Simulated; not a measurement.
**NaSiH2O+: an energy map over angle O2–Si3–H4 and angle H5–Si3–H4**

Method: RKS CAM-B3LYP-D4/def2-TZVP; program: unnamed code.

## (1) Where the work starts

SMILES `[Na][O][SiH2+]`, 5 atoms, charge 1, spin multiplicity 1.

Atoms are counted from 1 here; the program's logs count them from 0.

Bond lengths: Na1–O2 2.127 Å, O2–Si3 1.567 Å, Si3–H4 1.495 Å, Si3–H5 1.495 Å. Angles: Na1–O2–Si3 180.0°, O2–Si3–H4 121.4°, O2–Si3–H5 121.4°, H4–Si3–H5 117.3°.

Coordinates:

```
Na   -2.80744    0.20100    0.89423
O    -0.78521    0.05624    0.25009
Si    0.70459   -0.05044   -0.22441
H     1.36187   -1.37683   -0.43156
H     1.52619    1.17003   -0.48836
```

This geometry comes from a loose relaxation at PBE in a small basis, which is not shown.

## (3) Plan of the scan

First coordinate, angle O2–Si3–H4: 13 values from 96.6 to 146.6 °. Second coordinate, angle H5–Si3–H4: 13 values from 71.9 to 161.9 °.

Nothing else is relaxed (all other coordinates rigid). Energies count from the relaxed molecule at the same level.

(The set-up runs are not shown.)

## (4) Point angle O2–Si3–H4 = 125.7°, angle H5–Si3–H4 = 139.4°

Input file input.yaml:

```yaml
crystal:
  periodic: [false, false, false]
  atoms:
    - { symbol: Na, position_ang: [-2.734335, 0.457897, 0.870515] }
    - { symbol: O, position_ang: [-0.752365, 0.164157, 0.239396] }
    - { symbol: Si, position_ang: [0.687493, -0.04923, -0.218973] }
    - { symbol: H, position_ang: [1.337453, -1.349329, -0.423809] }
    - { symbol: H, position_ang: [0.99991, 1.381382, -0.321021] }
total_charge: 1
basis:
  gaussian: { orbitals: def2-TZVP }
hamiltonian:
  xc: { name: CAM-B3LYP }
  dispersion: d4
output:
  forces: true
```

Launch:

```console
> dft run input.yaml --threads 1 --pin off --max-ram 2560MiB --backend cpu --events-out ev --progress --plain --runs-dir out
```

**Question.** How long does this run take on 1 thread of Intel Xeon Platinum 8488C (Sapphire Rapids), shared host, and how much memory does it need?

About 4.5 s, with a peak of 0.21 GiB.
